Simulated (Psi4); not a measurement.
Psi4 was given this input:
```
memory 2 GB

molecule mol {
-1 1
C    -0.004161    0.006410    0.418625
C    -0.002093   -0.803829   -0.823336
C     0.018426    0.691366   -0.931558
C    -0.016515    0.039816    1.679741
H    -0.913340   -1.326673   -1.078227
H     0.900249   -1.350230   -1.059838
H     0.937302    1.183945   -1.212994
H    -0.881453    1.207569   -1.231435
H    -0.016700    0.682813    2.521659
}

set {
  basis 6-31g
  reference rks
}

energy('blyp')
print_variables()
```

Question: What does this run give for the number of basis functions, total energy, nuclear repulsion energy?

Answer: 
The number of basis functions is 46. The total energy is -155.116348 Ha and the nuclear repulsion energy is 102.7324 Eh.

A gas-phase anion may not be bound at this level; its values then depend on the basis.
